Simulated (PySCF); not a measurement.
PySCF job for NO, SMILES [N]=O (connectivity only; charge and spin as stated), charge +1, multiplicity 1, B3LYP/def2-TZVPD. Geometry: PBE-D3(BJ)/def2-TZVPD.

```python
import numpy as np
from pyscf import gto, scf, dft, lo
from pyscf.data import radii
from pyscf.prop.polarizability import rks as pol

mol = gto.M(
    atom='''
    N     0.00000000    0.00000000   -0.57055970
    O     0.00000000    0.00000000    0.49923974
    ''',
    basis='def2-TZVPD',
    charge=1,
    spin=0,
    symmetry=True,
    symmetry_subgroup='C2v',
    max_memory=1600,
    verbose=4,
)
mf = dft.RKS(mol, xc='b3lyp').density_fit(auxbasis='def2-universal-jkfit')
mf.grids.level = 3
mf.conv_tol = 1e-10
mf.max_cycle = 100
mf.kernel()
mf.analyze()

# [left out here: the lines that compute and print the populations, bond orders and multipoles]
```

Program output:

```
PySCF version 2.14.0

[INPUT] verbose = 4
[INPUT] num. atoms = 2
[INPUT] num. electrons = 14
[INPUT] charge = 1
[INPUT] spin (= nelec alpha-beta = 2S) = 0
[INPUT] symmetry True subgroup C2v
[INPUT] Mole.unit = angstrom
[INPUT] Symbol           X                Y                Z      unit          X                Y                Z       unit  Magmom
[INPUT]  1 N      0.000000000000   0.000000000000  -0.570559700000 AA    0.000000000000   0.000000000000  -1.078201570714 Bohr   0.0
[INPUT]  2 O      0.000000000000   0.000000000000   0.499239740000 AA    0.000000000000   0.000000000000   0.943426379099 Bohr   0.0

nuclear repulsion = 27.7004480498887
point group symmetry = Coov, use subgroup C2v
symmetry origin: [0.00000000e+00 0.00000000e+00 2.51963481e-09]
symmetry axis x: [1. 0. 0.]
symmetry axis y: [0. 1. 0.]
symmetry axis z: [0. 0. 1.]
num. orbitals of irrep A1 = 35
num. orbitals of irrep A2 = 8
num. orbitals of irrep B1 = 17
num. orbitals of irrep B2 = 17
number of shells = 27
number of NR pGTOs = 107
number of NR cGTOs = 77
basis = def2-TZVPD
ecp = {}


[settings echo left out]
init E= -130.350197672177
HOMO (A1) = -0.46623072232515  LUMO (B1) = -0.108140553478332  gap/eV = 9.74413
cycle= 1 E= -129.507231127377  delta_E= 0.843  |g|= 0.623  |ddm|= 1.28
HOMO (A1) = -0.995188064916299  LUMO (B1) = -0.584506884269291  gap/eV = 11.17520
cycle= 2 E= -129.2226059321  delta_E= 0.285  |g|= 1.51  |ddm|= 0.816
HOMO (A1) = -0.960018731086784  LUMO (B2) = -0.549608566402349  gap/eV = 11.16783
cycle= 3 E= -129.583553889033  delta_E= -0.361  |g|= 0.237  |ddm|= 0.567
HOMO (A1) = -0.922536529700729  LUMO (B1) = -0.502844576497826  gap/eV = 11.42040
cycle= 4 E= -129.592036489664  delta_E= -0.00848  |g|= 0.0153  |ddm|= 0.0974
HOMO (A1) = -0.919136983255129  LUMO (B1) = -0.497924536710333  gap/eV = 11.46177
cycle= 5 E= -129.592071676834  delta_E= -3.52e-05  |g|= 0.00214  |ddm|= 0.0091
HOMO (A1) = -0.918595024974408  LUMO (B2) = -0.497529688472382  gap/eV = 11.45777
cycle= 6 E= -129.592072385847  delta_E= -7.09e-07  |g|= 0.000232  |ddm|= 0.00142
HOMO (A1) = -0.918636998909719  LUMO (B2) = -0.497566754238052  gap/eV = 11.45790
cycle= 7 E= -129.592072393895  delta_E= -8.05e-09  |g|= 1.28e-05  |ddm|= 0.000123
HOMO (A1) = -0.918637134668693  LUMO (B2) = -0.497566429046992  gap/eV = 11.45792
cycle= 8 E= -129.592072393924  delta_E= -2.89e-11  |g|= 1.92e-06  |ddm|= 7.59e-06
HOMO (A1) = -0.918637067131499  LUMO (B2) = -0.497566576133512  gap/eV = 11.45791
Extra cycle  E= -129.59207239392  delta_E= 4.23e-12  |g|= 5.44e-06  |ddm|= 2.62e-06
converged SCF energy = -129.59207239392
**** SCF Summaries ****
Total Energy =                        -129.592072393919551
Nuclear Repulsion Energy =              27.700448049888685
One-electron Energy =                 -224.912522943446589
Two-electron Energy =                   67.620002499638360
Two-electron Coulomb Energy =           82.613266487480118
DFT Exchange-Correlation Energy =      -14.993263987841750
HOMO-LUMO gap [eV] =                    11.457911672177149
Wave-function symmetry = A1
occupancy for each irrep:     A1   A2   B1   B2
                               5    0    1    1
**** MO energy ****
MO #1 (A1 #1), energy= -19.7645681151525 occ= 2
MO #2 (A1 #2), energy= -14.9598036072107 occ= 2
MO #3 (A1 #3), energy= -1.77307296775467 occ= 2
MO #4 (A1 #4), energy= -1.09648626456839 occ= 2
MO #5 (B1 #1), energy= -0.983018798459384 occ= 2
MO #6 (B2 #1), energy= -0.983018798459386 occ= 2
MO #7 (A1 #5), energy= -0.918637067131499 occ= 2
MO #8 (B1 #2), energy= -0.497566576133512 occ= 0
MO #9 (B2 #2), energy= -0.497566576133512 occ= 0
MO #10 (A1 #6), energy= -0.185761823447208 occ= 0
MO #11 (B1 #3), energy= -0.132295006763831 occ= 0
MO #12 (B2 #3), energy= -0.132295006763831 occ= 0
MO #13 (A1 #7), energy= -0.124555688949499 occ= 0
MO #14 (A1 #8), energy= -0.0628391398317945 occ= 0
MO #15 (A2 #1), energy= 0.000729708382488364 occ= 0
MO #16 (A1 #9), energy= 0.000730192940643803 occ= 0
MO #17 (B1 #4), energy= 0.0646489003258864 occ= 0
MO #18 (B2 #4), energy= 0.0646489003258851 occ= 0
MO #19 (A1 #10), energy= 0.0979300728578719 occ= 0
MO #20 (A1 #11), energy= 0.110173997255498 occ= 0
MO #21 (B1 #5), energy= 0.155112204957709 occ= 0
MO #22 (B2 #5), energy= 0.155112204957718 occ= 0
MO #23 (A1 #12), energy= 0.178254564467884 occ= 0
MO #24 (B1 #6), energy= 0.208609775400712 occ= 0
MO #25 (B2 #6), energy= 0.208609775400712 occ= 0
MO #26 (A2 #2), energy= 0.21609841657357 occ= 0
MO #27 (A1 #13), energy= 0.216098869817207 occ= 0
MO #28 (A1 #14), energy= 0.274765846754065 occ= 0
MO #29 (A1 #15), energy= 0.391369566469109 occ= 0
MO #30 (A1 #16), energy= 0.557208486192728 occ= 0
MO #31 (B1 #7), energy= 0.580136188101316 occ= 0
MO #32 (B2 #7), energy= 0.580136188101333 occ= 0
MO #33 (A2 #3), energy= 0.790580514845607 occ= 0
MO #34 (A1 #17), energy= 0.790580757942015 occ= 0
MO #35 (A1 #18), energy= 0.82692930049017 occ= 0
MO #36 (B1 #8), energy= 0.963296449660325 occ= 0
MO #37 (B2 #8), energy= 0.963296449660329 occ= 0
MO #38 (A1 #19), energy= 1.28305182929374 occ= 0
MO #39 (A2 #4), energy= 1.35307616274587 occ= 0
MO #40 (A1 #20), energy= 1.35307627799234 occ= 0
MO #41 (B1 #9), energy= 1.56594046573793 occ= 0
MO #42 (B2 #9), energy= 1.56594046573793 occ= 0
MO #43 (B1 #10), energy= 1.75593156810097 occ= 0
MO #44 (B2 #10), energy= 1.75593156810098 occ= 0
MO #45 (A1 #21), energy= 1.76889144844276 occ= 0
MO #46 (A1 #22), energy= 1.89239321947102 occ= 0
MO #47 (A1 #23), energy= 2.03180874653107 occ= 0
MO #48 (B1 #11), energy= 2.53426772000913 occ= 0
MO #49 (B2 #11), energy= 2.53426772000914 occ= 0
MO #50 (A1 #24), energy= 2.82958575557416 occ= 0
MO #51 (B1 #12), energy= 3.34365654182502 occ= 0
MO #52 (B2 #12), energy= 3.34365654182502 occ= 0
MO #53 (A2 #5), energy= 3.37481003722617 occ= 0
MO #54 (A1 #25), energy= 3.37481010737479 occ= 0
MO #55 (A1 #26), energy= 3.51366394411512 occ= 0
MO #56 (B1 #13), energy= 3.75713915382265 occ= 0
MO #57 (B2 #13), energy= 3.75713915382265 occ= 0
MO #58 (A2 #6), energy= 4.07967379315324 occ= 0
MO #59 (A1 #27), energy= 4.07967556917461 occ= 0
MO #60 (A1 #28), energy= 4.33394817042562 occ= 0
MO #61 (B1 #14), energy= 4.34583180068146 occ= 0
MO #62 (B2 #14), energy= 4.34583180068146 occ= 0
MO #63 (B1 #15), energy= 4.6348330949166 occ= 0
MO #64 (B2 #15), energy= 4.6348330949166 occ= 0
MO #65 (A1 #29), energy= 5.03370613030238 occ= 0
MO #66 (A2 #7), energy= 5.27662807069121 occ= 0
MO #67 (A1 #30), energy= 5.27662904154737 occ= 0
MO #68 (A1 #31), energy= 5.85296238635056 occ= 0
MO #69 (A2 #8), energy= 5.85296255038516 occ= 0
MO #70 (B1 #16), energy= 6.08361061411371 occ= 0
MO #71 (B2 #16), energy= 6.08361061411372 occ= 0
MO #72 (B1 #17), energy= 6.64195300467349 occ= 0
MO #73 (B2 #17), energy= 6.64195300467351 occ= 0
MO #74 (A1 #32), energy= 6.7037265994551 occ= 0
MO #75 (A1 #33), energy= 6.9718205216075 occ= 0
MO #76 (A1 #34), energy= 31.5424583471509 occ= 0
MO #77 (A1 #35), energy= 43.5738576189079 occ= 0
 ** Mulliken pop on meta-lowdin orthogonal AOs  **
 ** Mulliken pop  **
pop of  0 N 1s            1.99991
pop of  0 N 2s            1.64887
pop of  0 N 3s            0.01878
pop of  0 N 4s            0.00055
pop of  0 N 5s            0.00058
pop of  0 N 6s            0.00005
pop of  0 N 2px           0.72347
pop of  0 N 2py           0.72347
pop of  0 N 2pz           1.17536
pop of  0 N 3px           0.01420
pop of  0 N 3py           0.01420
pop of  0 N 3pz           0.01475
pop of  0 N 4px           0.00059
pop of  0 N 4py           0.00059
pop of  0 N 4pz           0.00269
pop of  0 N 3dxy          0.00000
pop of  0 N 3dyz          0.00534
pop of  0 N 3dz^2         0.01253
pop of  0 N 3dxz          0.00534
pop of  0 N 3dx2-y2       0.00000
pop of  0 N 4dxy          0.00000
pop of  0 N 4dyz          0.00046
pop of  0 N 4dz^2         0.00058
pop of  0 N 4dxz          0.00046
pop of  0 N 4dx2-y2       0.00000
pop of  0 N 5dxy          0.00000
pop of  0 N 5dyz          0.00129
pop of  0 N 5dz^2         0.00124
pop of  0 N 5dxz          0.00129
pop of  0 N 5dx2-y2       0.00000
pop of  0 N 4f-3          0.00000
pop of  0 N 4f-2          0.00000
pop of  0 N 4f-1          0.00065
pop of  0 N 4f+0          0.00189
pop of  0 N 4f+1          0.00065
pop of  0 N 4f+2          0.00000
pop of  0 N 4f+3          0.00000
pop of  1 O 1s            1.99994
pop of  1 O 2s            1.66584
pop of  1 O 3s            0.01193
pop of  1 O 4s            0.00019
pop of  1 O 5s            0.00047
pop of  1 O 6s            0.00032
pop of  1 O 2px           1.23042
pop of  1 O 2py           1.23042
pop of  1 O 2pz           1.40426
pop of  1 O 3px           0.01585
pop of  1 O 3py           0.01585
pop of  1 O 3pz           0.01431
pop of  1 O 4px           0.00011
pop of  1 O 4py           0.00011
pop of  1 O 4pz           0.00064
pop of  1 O 5px           0.00001
pop of  1 O 5py           0.00001
pop of  1 O 5pz           0.00037
pop of  1 O 3dxy          0.00000
pop of  1 O 3dyz          0.00637
pop of  1 O 3dz^2         0.01943
pop of  1 O 3dxz          0.00637
pop of  1 O 3dx2-y2       0.00000
pop of  1 O 4dxy          0.00000
pop of  1 O 4dyz          0.00000
pop of  1 O 4dz^2         0.00224
pop of  1 O 4dxz          0.00000
pop of  1 O 4dx2-y2       0.00000
pop of  1 O 5dxy          0.00000
pop of  1 O 5dyz          0.00066
pop of  1 O 5dz^2         0.00042
pop of  1 O 5dxz          0.00066
pop of  1 O 5dx2-y2       0.00000
pop of  1 O 4f-3          0.00000
pop of  1 O 4f-2          0.00000
pop of  1 O 4f-1          0.00058
pop of  1 O 4f+0          0.00185
pop of  1 O 4f+1          0.00058
pop of  1 O 4f+2          0.00000
pop of  1 O 4f+3          0.00000
 [note: PySCF takes these on meta-Lowdin orbitals]
 ** Mulliken atomic charges  **
charge of    0N =      0.63021
charge of    1O =      0.36979

WARN: System has nonzero charge 1; the dipole moment is origin-dependent.
Location of origin: [0. 0. 0.]

Dipole moment(X, Y, Z, Debye):  0.00000,  0.00000, -0.40756
Mulliken charges [0.7232 0.2768] spin [0. 0.]
lowdin charges [0.5295 0.4705] spin [0. 0.]
meta_lowdin charges [0.6302 0.3698] spin [0. 0.]
IAO charges [0.6525 0.3475] spin [0. 0.]
bond order N1-O2: Mayer 2.602, Wiberg (Lowdin) 3.931
dipole / D [ 0.      0.     -0.4076] traceless quadrupole (Buckingham) / D A [[-0.3191  0.      0.    ]
 [ 0.     -0.3191  0.    ]
 [ 0.      0.      0.6382]]
ESP charges [0.5486 0.4514]
Isotropic polarizability 7.00383130588
Polarizability anisotropy 3.28308802874
```

The run converged.
